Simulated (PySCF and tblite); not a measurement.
Results of a calculation; reference values are marked as such.
System: C₃H₄O₂, numbered as in [O:1]=[CH:2]/[CH:3]=[CH:4]\[OH:5].

Motion: rotation about the C2–C3 bond (torsion O1–C2–C3–C4 from 0° to 180°, rising). GFN2-xTB gives an electronic barrier of 14.8 kcal/mol and a reaction energy of 7.4 kcal/mol.

(1) What does PBE0/pcSseg-2 + D3(BJ) give on GFN2-xTB geometries?

Programs: tblite and PySCF.

## Answers

(1) A barrier of 19.8 kcal/mol, 5.0 above the tight-binding barrier (from unrounded values), a reaction energy of 10.3 kcal/mol and, with GFN2-xTB thermal terms, ΔG‡(298 K) = 18.8 kcal/mol and k = 0.22 s⁻¹ (2 equivalent paths).

Time and hardware: the calculation behind this (9 atoms in its input) took 67 s on one thread of Intel Xeon Platinum 8488C, with a peak memory of 0.84 GiB. The host was shared with other jobs, which can slow a run.
